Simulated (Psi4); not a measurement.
# CClF2 (SMILES F[C](F)Cl): UPBE0/cc-pVTZ (density fitting, sweep point 8)

Wanted: energy and forces of CClF2. 

Program for the calculation: Psi4 1.11.

**1. The structure to begin with**

CClF2 has 4 atoms, charge 0, and is taken as a doublet. SMILES: `F[C](F)Cl`. The shape is that of a PBE0-D4/def2-TZVP optimisation.

Bond lengths: F1–C2 1.315 Å, C2–F3 1.315 Å, C2–Cl4 1.719 Å. Angles: F1–C2–F3 110.6°, F1–C2–Cl4 114.1°, F3–C2–Cl4 114.1°.

**2. Energy and gradient at UPBE0/cc-pVTZ (density fitting, sweep point 8)**

Input file cclf2.in:

```
memory 1600 MB

molecule mol {
  0 2
  F      0.026200     0.169300     1.294600
  C     -0.230600    -0.190200     0.056400
  F      0.573000    -1.160700    -0.318600
  Cl    -0.313000     1.121200    -1.052700
  symmetry c1
}

set {
  basis     cc-pVTZ
  reference uks
  scf_type  df
  guess     sadno
}

gradient('pbe0')
```

Command:

```sh
$ psi4 -n 1 cclf2.in cclf2.out
```

cclf2.out:

```text
Psi4 1.11 release

gradient() will perform analytic gradient computation.

   => Loading Basis Set <=

    Name: CC-PVTZ
    Role: ORBITAL
    Keyword: BASIS

         ---------------------------------------------------------
                                   SCF
                              UKS Reference
                        1 Threads,   1525 MiB Core
         ---------------------------------------------------------

  ==> Geometry <==

    Molecular point group: c1
    Full point group: C1

    Geometry (in Angstrom), charge = 0, multiplicity = 2:

       Center              X                  Y                   Z               Mass
    ------------   -----------------  -----------------  -----------------  -----------------
         F            0.053606457404    -0.043605554348     1.501653884323    18.998403162730
         C           -0.203193542596    -0.403105554348     0.263453884323    12.000000000000
         F            0.600406457404    -1.373605554348    -0.111546115677    18.998403162730
         CL          -0.285593542596     0.908294445652    -0.845646115677    34.968852682000

  Running in c1 symmetry.

[... 79 lines left out ...]
    Weights Tolerance      =       1.00E-15
[... 55 lines left out ...]
   @DF-UKS iter   2:  -696.54915204412009    1.65254e-01   1.40349e-02 DIIS/ADIIS
[... 2 lines left out ...]
   @DF-UKS iter   5:  -697.65011566220937   -6.68533e-03   3.22345e-04 DIIS/ADIIS
[... 2 lines left out ...]
   @DF-UKS iter   8:  -697.65079513592150   -2.41559e-06   5.90150e-06 DIIS
[... 2 lines left out ...]
   @DF-UKS iter  11:  -697.65079547963921   -5.97424e-10   8.77629e-08 DIIS
[... 2 lines left out ...]
   @DF-UKS iter  14:  -697.65079547972334   -2.04636e-12   5.49026e-09 DIIS
[... 10 lines left out ...]
   @S^2 Expected:                7.500000000E-01
[... 2 lines left out ...]
   @S   Observed:                5.000000000E-01
[... 52 lines left out ...]
    Nuclear Repulsion Energy =            158.0600875097342168
[... 2 lines left out ...]
    DFT Exchange-Correlation Energy =     -40.9809456052119785
[... 2 lines left out ...]
    Total Energy =                       -697.6507954797233424
[... 25 lines left out ...]
 Dipole Z            :          0.4690067           -0.5372316           -0.0682249
[... 57 lines left out ...]
  ==> DFT Potential <==

   => LibXC <=

    Version 7.1.2

   => Composite Functional: PBE0 <=

    PBE0 Hyb-GGA Exchange-Correlation Functional

    Deriv               =              1
    GGA                 =           TRUE
    Meta                =          FALSE

    Exchange Hybrid     =           TRUE
    MP2 Hybrid          =          FALSE

   => Exchange Functionals <=

    0.7500   Perdew, Burke & Ernzerhof

   => Exact (HF) Exchange <=

    0.2500               HF

   => Correlation Functionals <=

    1.0000   Perdew, Burke & Ernzerhof

   => LibXC Density Thresholds  <==

    XC_HYB_GGA_XC_PBEH:  1.00E-15

   => Molecular Quadrature <=

    Radial Scheme          =       TREUTLER
    Pruning Scheme         =           NONE
    Nuclear Scheme         =       TREUTLER

    Blocking Scheme        =         OCTREE
    BS radius alpha        =              1
    Pruning alpha          =              1
    Radial Points          =             75
    Spherical Points       =            302
    Total Points           =          85813
    Total Blocks           =            703
    Max Points             =            256
    Max Functions          =            124
    Weights Tolerance      =       1.00E-15

  -Total Gradient:
     Atom            X                  Y                   Z
    ------   -----------------  -----------------  -----------------
       1       -0.000048813548    -0.000095272529     0.000234768237
       2        0.000090777687     0.002592929200    -0.002123878249
       3        0.000007409748    -0.000243574606     0.000046910832
       4       -0.000026701706    -0.002202306332     0.001807200157

	total time  =          2 seconds =       0.03 minutes

    Psi4 run time: 0:00:10.99
```

Run time: 12 s. Hardware: 1 thread of AMD EPYC 7R43 (Zen 3), shared host; peak memory 0.6 GiB.

**3. What came out**

Level: UPBE0/cc-pVTZ (density fitting, sweep point 8).

| quantity | value |
| --- | --- |
| total energy | -697.65080 Eh |
| dipole moment | 0.27 D |
| HOMO energy (highest over α and β) | -7.27 eV |
| LUMO energy (lowest over α and β) | -2.20 eV |
| ⟨S²⟩ | 0.753 |
| largest force on an atom | 0.172 eV/Å |
